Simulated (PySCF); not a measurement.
Identify the unknown among the candidates.

All candidates are C5H8.

- Triplet: lowest triplet excitation (Tamm–Dancoff): 3.19 eV [TDA wB97X-D/def2-SVPD]
- Polarisability: 69.0 au [wB97X-D/def2-SVPD]
- 13C NMR: chemical shifts (computed TMS as zero) by class: 139.2 (1 C), 137.6 (1 C), 136.0 (1 C), 124.2 (1 C), 16.1 (1 C) ppm [GIAO PBE0/pcSseg-1]
- Couplings: largest of the computed one-bond spin–spin couplings (means over like bonds): 13C–1H +170.6, 13C–1H +165.0, 13C–1H +161.7, 13C–1H +160.6, 13C–1H +157.6, 13C–1H +133.0 (×3), 13C–13C +77.4, 13C–13C +76.9 Hz [B3LYP/pcJ-1, spin–dipole term left out]
- UV, first state: lowest singlet excitation: 5.73 eV (216 nm, f = 0.741) [TDDFT wB97X-D/def2-SVPD]
- Dipole: 0.58 D [wB97X-D/def2-SVPD]
- Rotational structure: rotational constants A, B, C: 15.906, 2.640, 2.297 GHz [PBE0-D3(BJ)/def2-SVP]
- 1H NMR: chemical shifts (computed TMS as zero) by class: 6.85 (1 H), 6.09 (1 H), 5.60 (1 H), 5.39 (1 H), 5.36 (1 H), 1.87 (3 H) ppm [GIAO PBE0/pcSseg-1]
- Valence photoelectron: vertical ionisation energy: 8.46 eV [ΔSCF wB97X-D/def2-SVPD]

Gas-phase values; electronic properties from PySCF, density fitting. Levels stand in brackets. Isolated species at its PBE0-D3(BJ)/def2-SVP geometry (one conformer only). Each NMR value is the plain mean over a class of atoms that symmetry, rotation or inversion makes alike.

Question: Which candidate is it?
A. `C=C/C=C\C`
B. `C=CC1CC1`
C. `C=CC(=C)C`
D. `CC=C1CC1`

Answer: A. It is `C=C/C=C\C`. Numbering: `[CH2:1]=[CH:2]/[CH:3]=[CH:4]\[CH3:5]`. Its formula, C5H8, gives 2 degrees of unsaturation: 0 rings and 2 π bonds in the structure found. 5 carbons fall into 5 classes; from least to most shielded: alkene CH carbon [C2] (139.2 ppm), alkene CH carbon [C3] (137.6 ppm), alkene CH carbon [C4] (136.0 ppm), terminal =CH2 carbon [C1] (124.2 ppm), allylic carbon [C5] (16.1 ppm). Hydrogen classes from least to most shielded: 1 H on an alkene CH carbon, C2 (6.85 ppm), 1 H on an alkene CH carbon, C3 (6.09 ppm), 1 H on an alkene CH carbon, C4 (5.60 ppm), 1 H on a terminal =CH2 carbon, C1 (5.39 ppm), 1 H on a terminal =CH2 carbon, C1 (5.36 ppm), 3 H on an allylic carbon, C5 (1.87 ppm, a mean of values up to 0.6 ppm apart in this geometry). The couplings run between: +170.6 Hz, terminal =CH2 carbon [C1] and its hydrogen; +165.0 Hz, terminal =CH2 carbon [C1] and its hydrogen; +161.7 Hz, alkene CH carbon [C4] and its hydrogen; +160.6 Hz, alkene CH carbon [C3] and its hydrogen; +157.6 Hz, alkene CH carbon [C2] and its hydrogen; +133.0 Hz, allylic carbon [C5] and its hydrogen (with 2 like pairs); +77.4 Hz, alkene CH carbon [C3] and alkene CH carbon [C4]; +76.9 Hz, terminal =CH2 carbon [C1] and alkene CH carbon [C2]. The first electron is taken from the HOMO, whose largest Löwdin shares are 0.24 on an alkene CH carbon, 0.23 on the terminal =CH2 carbon, 0.20 on an alkene CH carbon and 0.16 on an alkene CH carbon. The optimised geometry has point group Cs and is an asymmetric top.

The others, at the same levels:
- `CC=C1CC1` fails: its computed lowest singlet excitation is 6.94 eV (179 nm, f = 0.000) (against 5.73 eV), static isotropic polarisability is 62.1 au (against 69.0 au) and rotational constant A is 14.226 GHz (against 15.906 GHz).
- `C=CC(=C)C` fails: its computed 13C shifts are 150.1 (1 C), 148.0 (1 C), 126.0 (1 C), 120.7 (1 C), 19.8 (1 C) ppm, 1H shifts are 6.55 (1 H), 5.35 (1 H), 5.33 (1 H), 5.33 (1 H), 5.25 (1 H), 1.86 (3 H) ppm and rotational constant A is 8.560 GHz (against 15.906 GHz).
- `C=CC1CC1` fails: it has 4 carbon classes against 5; its computed 13C shifts are 148.8 (1 C), 119.0 (1 C), 15.7 (1 C), 6.7 (2 C) ppm, 1H shifts are 6.48 (1 H), 5.18 (1 H), 5.13 (1 H), 1.21 (1 H), 0.56 (2 H), 0.43 (2 H) ppm and rotational constant A is 11.584 GHz (against 15.906 GHz).

Each candidate is one conformer, not necessarily the lowest. Dipoles, sizes and rotational constants follow the conformer. The torsions of the flexible species, by atom-mapped SMILES:
- `[CH2:1]=[CH:2]/[CH:3]=[CH:4]\[CH3:5]`: C1–C2–C3–C4 180°
- `[CH2:1]=[CH:2][C:3](=[CH2:4])[CH3:5]`: C1–C2–C3–C4 180°
- `[CH2:1]=[CH:2][CH:3]1[CH2:4][CH2:5]1`: C1–C2–C3–C4 -14°

Wall-clock times with 13 atoms in the input: PBE0/pcSseg-1 NMR shielding (3 runs), 6.5 to 15 s each; B3LYP/pcJ-1 indirect spin-spin coupling, 16 s; TDDFT wB97X-D/def2-SVPD (2 runs), 23 to 37 s each; PBE0-D3(BJ)/def2-SVP geometry optimisation (4 runs), 18 to 67 s each. They ran on one thread (processor not recorded). The times give a sense of scale, and aren't a controlled comparison.
